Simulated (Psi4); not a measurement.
# C2H4F2 (1,2-difluoroethane): SCAN/6-311+G(d,p) (density fitting with cc-pvtz-jkfit, sweep point 4)

Aim: the vertical ionisation energy of C2H4F2 (1,2-difluoroethane) at SCAN/6-311+G** (density fitting with cc-pvtz-jkfit, sweep point 4), from 2 runs. 

Program for the calculation: Psi4 1.11.

4 further runs of the same task are left out: 4 that didn't finish.

## Step 1: The structure to begin with

C2H4F2: 8 atoms, total charge 0, spin state singlet. SMILES: `FCCF`. Geometry: relaxed at PBE0-D4/def2-TZVP. This is one conformer, not always the lowest.

Bond lengths: F1–C2 1.378 Å, C2–C3 1.498 Å, C3–F4 1.378 Å, C2–H5 1.094 Å, C2–H6 1.095 Å, C3–H7 1.095 Å, C3–H8 1.094 Å. Some angles: F1–C2–C3 110.9°, C2–C3–F4 110.9°, F1–C2–H5 108.2°, F1–C2–H6 108.3°, C3–C2–H5 110.5°, C3–C2–H6 109.4°, C2–C3–H7 109.4°, C2–C3–H8 110.5°, F4–C3–H7 108.3°, F4–C3–H8 108.2°.

## Step 2: A single-point energy at SCAN/6-311+G(d,p) (density fitting with cc-pvtz-jkfit, sweep point 4)

Input file calc.dat:

```
memory 1600 mb

molecule system {
  0 1
  F     -2.48001987     1.46561489     1.65163953
  C     -0.21873580     1.35315729     0.36509509
  C      0.41177132    -1.31540056    -0.33519962
  F     -1.16809641    -2.17938335    -2.21636529
  H     -0.38017510     2.52815120    -1.32815621
  H      1.26658894     2.11263822     1.59088484
  H      2.36007896    -1.40306496    -1.02948500
  H      0.20860687    -2.56173163     1.30160556
  units au
  symmetry c1
}

set puream true
set scf_type df
set dft_radial_points 99
set dft_spherical_points 590
set df_basis_scf cc-pvtz-jkfit

energy('scan/6-311+G**')
```

On the command line:

```
$ psi4 -i calc.dat -o calc.out -n 1
```

calc.out, shortened:

```text
[...]
  Running in c1 symmetry.
[...]
  Nuclear repulsion =  128.134632075241342
[...]
  Multiplicity = 1
[...]
  Nalpha       = 17
  Nbeta        = 17
[...]
    Number of basis functions: 112
[...]
   @DF-RKS iter   1:  -278.06859421187187   -2.71898e-01   6.02422e-03 DIIS/ADIIS
[...]
   @DF-RKS iter   8:  -278.28802972421761   -3.11916e-08   2.67182e-07 DIIS
[...]
    Orbital Energies [Eh]
    ---------------------
    Doubly Occupied:
       1A    -24.477686     2A    -24.477684     3A    -10.123558
       4A    -10.123392     5A     -1.175167     6A     -1.164606
       7A     -0.746342     8A     -0.613385     9A     -0.497363
      10A     -0.497253    11A     -0.470268    12A     -0.440394
      13A     -0.432560    14A     -0.364861    15A     -0.321493
      16A     -0.321143    17A     -0.304756
[...]
  @DF-RKS Final Energy:  -278.28802972421761
   => Energetics <=
    Nuclear Repulsion Energy =            128.1346320752413419
    One-Electron Energy =                -638.2050869903712282
    Two-Electron Energy =                 265.0049463292572796
    DFT Exchange-Correlation Energy =     -33.2225211383450230
    Empirical Dispersion Energy =           0.0000000000000000
    VV10 Nonlocal Energy =                  0.0000000000000000
    Total Energy =                       -278.2880297242176084
[...]
 Multipole Moments:
 ------------------------------------------------------------------------------------
     Multipole            Electronic (a.u.)      Nuclear  (a.u.)        Total (a.u.)
 ------------------------------------------------------------------------------------
 L = 1.  Multiply by 2.5417464519 to convert [e a0] to [Debye]
 Dipole X            :         -3.3907536            4.4835203            1.0927667
 Dipole Y            :         -0.6634145            0.8772153            0.2138008
 Dipole Z            :         -0.5248820            0.6940443            0.1691623
 Magnitude           :                                                    1.1262618
[...]
```

Run time: 29 s. Hardware: 1 thread of Intel Xeon Platinum 8488C (Sapphire Rapids), shared host; peak memory 1.3 GiB.

## Step 3: The doublet cation, same level

Input file input.inp:

```
memory 1.6 GB

molecule molecule1 {
  1 2
  F     -2.48001987     1.46561489     1.65163953
  C     -0.21873580     1.35315729     0.36509509
  C      0.41177132    -1.31540056    -0.33519962
  F     -1.16809641    -2.17938335    -2.21636529
  H     -0.38017510     2.52815120    -1.32815621
  H      1.26658894     2.11263822     1.59088484
  H      2.36007896    -1.40306496    -1.02948500
  H      0.20860687    -2.56173163     1.30160556
  units bohr
  symmetry c1
}

set globals {
  basis                6-311+G**
  reference            uks
  puream               true
  scf_type             df
  dft_radial_points    99
  dft_spherical_points 590
  df_basis_scf         cc-pvtz-jkfit
  maxiter              100
}

energy("scan")
```

On the command line:

```
$ psi4 input.inp input.out -n 1
```

input.out, shortened:

```text
[...]
  Running in c1 symmetry.
[...]
  Nuclear repulsion =  128.134632075241342
[...]
  Multiplicity = 2
[...]
  Nalpha       = 17
  Nbeta        = 16
[...]
    Number of basis functions: 112
[...]
   @DF-UKS iter   1:  -277.69521321009773    1.01483e-01   5.00181e-03 DIIS/ADIIS
[...]
   @DF-UKS iter  11:  -277.85056456138227   -1.72700e-07   5.99531e-07 DIIS
[...]
   @S^2 Observed:                7.522442401E-01
[...]
    Orbital Energies [Eh]
    ---------------------
    Alpha Occupied:
       1A    -24.804221     2A    -24.804219     3A    -10.423021
       4A    -10.422850     5A     -1.485200     6A     -1.474838
       7A     -1.047244     8A     -0.897421     9A     -0.787887
      10A     -0.784133    11A     -0.776536    12A     -0.727094
      13A     -0.720320    14A     -0.683296    15A     -0.620684
      16A     -0.609081    17A     -0.603222
    Alpha Virtual:
      18A     -0.220530    19A     -0.189826    20A     -0.167212
      21A     -0.130324    22A     -0.113001    23A     -0.108994
      24A     -0.094357    25A     -0.062375    26A     -0.036022
[...]
  @DF-UKS Final Energy:  -277.85056456138227
   => Energetics <=
    Nuclear Repulsion Energy =            128.1346320752413419
    One-Electron Energy =                -628.2190988956123192
    Two-Electron Energy =                 255.0396562481926708
    DFT Exchange-Correlation Energy =     -32.8057539892039784
    Empirical Dispersion Energy =           0.0000000000000000
    VV10 Nonlocal Energy =                  0.0000000000000000
    Total Energy =                       -277.8505645613822708
[...]
 Multipole Moments:
 ------------------------------------------------------------------------------------
     Multipole            Electronic (a.u.)      Nuclear  (a.u.)        Total (a.u.)
 ------------------------------------------------------------------------------------
 L = 1.  Multiply by 2.5417464519 to convert [e a0] to [Debye]
 Dipole X            :         -2.9383935            4.4835203            1.5451268
 Dipole Y            :         -0.5749049            0.8772153            0.3023104
 Dipole Z            :         -0.4548627            0.6940443            0.2391816
 Magnitude           :                                                    1.5924875
[...]
```

It took 55 s on 1 thread of Intel Xeon Platinum 8488C (Sapphire Rapids), shared host; peak memory 1.3 GiB.

## Step 4: Summary of results

At SCAN/6-311+G** (density fitting with cc-pvtz-jkfit, sweep point 4):

| quantity | value |
| --- | --- |
| singlet C2H4F2: total energy | -278.28803 Eh |
| singlet C2H4F2: dipole moment | 2.86 D |
| singlet C2H4F2: HOMO energy | -8.29 eV |
| singlet C2H4F2: LUMO energy | 0.50 eV |
| singlet C2H4F2: HOMO–LUMO gap | 8.79 eV |
| doublet cation: total energy | -277.85056 Eh |
| doublet cation: HOMO energy (highest over α and β) | -16.17 eV |
| doublet cation: LUMO energy (lowest over α and β) | -15.52 eV |
| doublet cation: ⟨S²⟩ | 0.752 |
| vertical ionisation energy (to the doublet cation) | 11.904 eV |

Removing an electron at fixed nuclei costs 11.90 eV (275 kcal/mol). −ε(HOMO) before ionisation, 8.29 eV, is 3.61 eV below this ionisation energy.
